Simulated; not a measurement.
C$_{3}$H$_{7}$F, SMILES `CCCF`, relaxed with RKS PBE-D4/def2-SVP from a rough embedded geometry. The force threshold is 0.03 eV/Å; the program also tests the step.

The species carries charge 0 and has multiplicity 1.

Start:

```xyz
11

C    -0.479   -1.122    0.081
C     0.581   -0.150   -0.179
C     0.078    1.268    0.014
F    -0.232    1.464    1.212
H    -0.854   -1.062    1.158
H    -0.134   -2.198   -0.005
H    -1.353   -1.039   -0.580
H     1.439   -0.345    0.468
H     0.907   -0.300   -1.232
H    -0.804    1.483   -0.663
H     0.852    1.999   -0.272
```

```
step  energy (eV)  largest force (eV/Å)  largest move (Å)
   1   -5930.0204                 6.725             0.000
   2   -5930.4936                 2.418             0.075
   3   -5930.5806                 0.804             0.037
   4   -5930.5892                 0.137             0.019
   5   -5930.5900                 0.011             0.008
```

End:

```xyz
11

C    -0.509   -1.187    0.112
C     0.570   -0.152   -0.208
C     0.098    1.280   -0.023
F    -0.298    1.495    1.294
H    -0.868   -1.063    1.153
H    -0.128   -2.222    0.002
H    -1.387   -1.078   -0.559
H     1.461   -0.316    0.436
H     0.923   -0.260   -1.257
H    -0.772    1.500   -0.685
H     0.909    2.003   -0.267
```

It took 4.4 s on 4 threads of an Intel Xeon Platinum 8175M on a shared host, with 0.15 GiB of host memory at the peak.
